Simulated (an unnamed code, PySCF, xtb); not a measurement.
Homolysis of single bonds, series NC-X. Gas-phase values, no solvent. Strings in code marks are SMILES.

Quantity: homolytic bond dissociation enthalpy at 298 K (no spin–orbit term), in eV. Enthalpy corrections at 298 K come from GFN2-xTB frequencies (xtb).

Level 1: frozen-core MP2/cc-pVTZ // PBE-D3(BJ)/def2-TZVP (unnamed code)
Level 2: B3LYP/6-311+G** // PBE-D3(BJ)/def2-TZVP (PySCF)
Level 3: BP86/6-31G* // PBE-D3(BJ)/def2-TZVP (PySCF)
Level 4: M06-2X/6-31G* // PBE-D3(BJ)/def2-TZVP (PySCF)

| species | level 2 | level 3 | level 4 |
|---|---|---|---|
| C–C bond of `CC(C)C#N`, giving `C[CH]C#N` and `[CH3]` | 3.09 | 3.29 | 3.69 |
| C–S bond of `CSC#N`, giving `N#C[S]` and `[CH3]` | 2.67 | 2.88 | 3.17 |
| C–C bond of `CCC#N`, giving `[CH2]C#N` and `[CH3]` | 3.27 | 3.49 | 3.81 |

Question: What does level 1 give for each?

Answer: 
- C–C bond of `CC(C)C#N`, giving `C[CH]C#N` and `[CH3]`: 4.20
- C–S bond of `CSC#N`, giving `N#C[S]` and `[CH3]`: 3.72
- C–C bond of `CCC#N`, giving `[CH2]C#N` and `[CH3]`: 4.28
